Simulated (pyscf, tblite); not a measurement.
## Routes from H₂N–SiH₂–F (SMILES N[SiH2]F)

Candidate steps break at most two bonds and form at most two. Each was searched with GFN2-xTB (tblite) first. PySCF, gas phase, ωB97X-D3(BJ)/def2-SVP geometries. Energies: ωB97M-D3(BJ)/def2-TZVP, eV, from the reactant's lowest minimum found, singlet surface; ΔG‡ with ideal gas, 1 atm, RRHO with modes under 100 cm⁻¹ raised to 100, one conformer, R ln 2 for chiral ones without a mode under 150 cm⁻¹.

```csv
products,type,ΔE‡,ΔE,ΔG‡ 298 K,ΔG‡ 900 K,ν‡ (cm⁻¹)
F–SiH: [singlet] + NH₃,"1,1-elimination",3.36,+2.76,3.27,3.27,1612i
HN=SiH–F + H₂,elimination,3.47,+2.60,3.28,3.27,1161i
H₂N–Si:–F [singlet] + H₂,"1,1-elimination",3.49,+1.49,3.36,3.34,1435i
```

Row 1: On the product side the descent ends in an adduct with a N–Si contact, 1.16 eV under the separated species and 1.65 eV under the saddle at ωB97X-D3(BJ)/def2-TZVP. 

Candidates for which no direct saddle was found, with how the search ended (this doesn't prove that none exists):
- H₂N–SiH: + HF: products over 85 kcal/mol up at GFN2-xTB; not searched further

Plain bond fissions and candidates not yet searched are not listed, and one of them may be faster. Each barrier is that of the saddle found; lower ones may exist.
